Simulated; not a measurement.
# Smallest direct gap on the k points sampled of chalcopyrite ZnSiP2 at several levels of theory

No measured value is used here.

```csv
level (code),value (eV),cell (Å³/atom)
LDA,1.13,19.01
PBE,1.36,19.34
PBEsol,1.13,19.01
revPBE,1.45,19.70
PBE-D3(BJ),1.27,18.66
PBE-D4,1.28,18.68
PBEsol-D3(BJ),1.10,18.21
r²SCAN,1.56,18.92
r²SCAN-D4,___,18.71
r²SCAN+rVV10,___,18.77
HSE06,___,19.09
r²SCAN0,___,19.01
```

**Question.** What belongs in the gaps?

**Answer.** 
- r²SCAN-D4, value (eV): 1.53
- r²SCAN+rVV10, value (eV): 1.49
- HSE06, value (eV): 2.01
- r²SCAN0, value (eV): 2.72

Computed values are for a static lattice.  Values are at the level's own relaxed cell; but LDA and PBEsol are at a fixed published cell (atoms relaxed with PBEsol), and r²SCAN0 is at the same fixed cell, not relaxed at this level. Cutoffs and k meshes differ between the levels. The program's density-functional and Hartree–Fock values are scalar-relativistic unless marked +SOC, with PAW data made under PBE.
